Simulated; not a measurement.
Trial structure: SiH4, start shape: square planar.

```xyz
5

Si     0.0000     0.0000     0.0000
H      1.3817     0.0000     0.0000
H      0.0000     1.3817     0.0000
H     -1.3817     0.0000     0.0000
H      0.0000    -1.3817     0.0000
```
Charge 0, spin multiplicity 1.

**Question.** Describe the outcome of relaxing it with frozen-core CCSD(T)/def2-TZVP, restricted as run.

**Answer.** After 4 energy evaluations the energy has fallen by 20.4 kcal/mol and the intended bonds are there, in a shape that is square planar. The end point (D4h): first-order saddle, 2579i cm⁻¹. The lowest imaginary mode moves mainly H2, H3, H4, H5. The symmetry of the start probably held the run here.
Followed downhill from there, the structure relaxes by a further 91.0 kcal/mol and now the bonds are those of the previous point, in a shape that is tetrahedral (now against before: H–Si 1.48 against 1.53 Å; sorted bond angles differing by up to 71°). The end point (Td): minimum.

Final distances Si1–H2 1.481 Å, Si1–H3 1.481 Å, Si1–H4 1.481 Å, Si1–H5 1.481 Å; angles at Si1 109, 109, 109, 109, 109, 109°.

At the first point the restricted determinant is stable and the T1 diagnostic is 0.010; the imaginary mode moves the hydrogens alternately above and below the plane, and the energy falls steeply along it. Bonds are judged by distance (1.2 times the sum of covalent radii, 1.32 for bridging hydrogen, 1.5 where pieces are held stiffly; atoms across a flat four-ring of two O, N, S or halogen bridges, and doubly bridged s-block atoms, are not joined).
